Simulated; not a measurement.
Cost and result for the atomization energy of C$_{3}$H$_{8}$O$_{2}$, SMILES `COCCO` (13 atoms, 12 bonds).

```xyz
13

C    -0.095   -0.499    2.054
O    -0.458    0.279    0.948
C     0.218   -0.097   -0.220
C    -0.223    0.818   -1.343
O     0.427    0.506   -2.555
H    -0.665   -0.140    2.911
H    -0.327   -1.561    1.893
H     0.977   -0.409    2.275
H    -0.011   -1.146   -0.478
H     1.308   -0.023   -0.089
H    -1.315    0.777   -1.440
H     0.046    1.847   -1.101
H     0.118   -0.353   -2.855
```

Total charge 0; spin multiplicity 1. The geometry is a stationary point of PBE0-D4/def2-TZVP. It is a higher conformer; a search finds a lower one. Program: an electronic-structure code. All runs use 4 threads of a server CPU on a shared host. Times are those of one run each, without the atoms' runs, and a repeat can differ threefold. Electronic energies, without spin–orbit coupling; frozen cores. CCSD(T)/CBS adds CCSD(T) − MP2 in def2-TZVPP to the MP2 limit, and its time is that of the two runs behind it. T1 = 0.010. B3LYP takes the VWN-RPA correlation (the form of Gaussian; ORCA's B3LYP/G).

CCSD(T)/CBS is a level of theory with its own doubt, some kJ/mol a heavy atom from the limit and from the frozen cores, so smaller differences don't rank the functionals.

| level | functions | wall time |
| --- | --- | --- |
| PBE-D4/def2-TZVPP (with forces) | 267 | 2 s |
| PBE0-D4/def2-TZVPP | 267 | 2.2 s |
| B3LYP-D4/def2-TZVPP (with forces) | 267 | 3.4 s |
| r2SCAN-D4/def2-TZVPP (with forces) | 267 | 3.8 s |
| B2PLYP/def2-TZVPP | 267 | 4.3 s |
| ωB97X-V/def2-TZVPP | 267 | 6 s |
| ωB97M-V/def2-TZVPP (with forces) | 267 | 8.5 s |
| MP2/def2-QZVPP | 525 | 21 s |
| CCSD(T)/def2-TZVPP | 267 | 3 min |
| CCSD(T)/CBS(def2) | – | 3.4 min |

Question: What atomization energy does each give, and how far from CCSD(T)/CBS? (An estimate is asked.)

Answer: Computed: 
| level | atomization (kJ/mol) | difference from CCSD(T)/CBS | per bond |
| --- | --- | --- | --- |
| PBE-D4/def2-TZVPP (with forces) | 5097.5 | 107.1 | 8.9 |
| PBE0-D4/def2-TZVPP | 4996.1 | 5.7 | 0.5 |
| B3LYP-D4/def2-TZVPP (with forces) | 4981.9 | -8.5 | -0.7 |
| r2SCAN-D4/def2-TZVPP (with forces) | 4990.3 | -0.1 | 0.0 |
| B2PLYP/def2-TZVPP | 4935.2 | -55.2 | -4.6 |
| ωB97X-V/def2-TZVPP | 4991.3 | 0.9 | 0.1 |
| ωB97M-V/def2-TZVPP (with forces) | 4998.0 | 7.6 | 0.6 |
| MP2/def2-QZVPP | 5015.5 | 25.1 | 2.1 |
| CCSD(T)/def2-TZVPP | 4867.2 | -123.2 | -10.3 |
| CCSD(T)/CBS(def2) | 4990.4 | 0.0 | 0.0 |

The D4 term adds +29.3 kJ/mol with B3LYP and +15.5 kJ/mol with PBE0; it sums over pairs of atoms, weighted by their polarisabilities, and B3LYP, whose exchange is more repulsive, gets the larger term. From PBE to PBE0 (25 % exact exchange), in def2-TZVPP and without D4, the atomization energy moves by −98.3 kJ/mol: exact exchange takes away binding that semilocal exchange gives to molecules. In def2-TZVPP, CCSD(T) changes the Hartree–Fock value by +1283.8 kJ/mol (the triples alone add +69.5 kJ/mol) and MP2 changes it by +1359.5 kJ/mol; breaking electron pairs costs correlation energy, which Hartree–Fock lacks.

Hardware used for the timed runs behind this: 2 to 4 threads of Arm Neoverse V1 (where recorded). Some machines were shared, and the program was a development build.
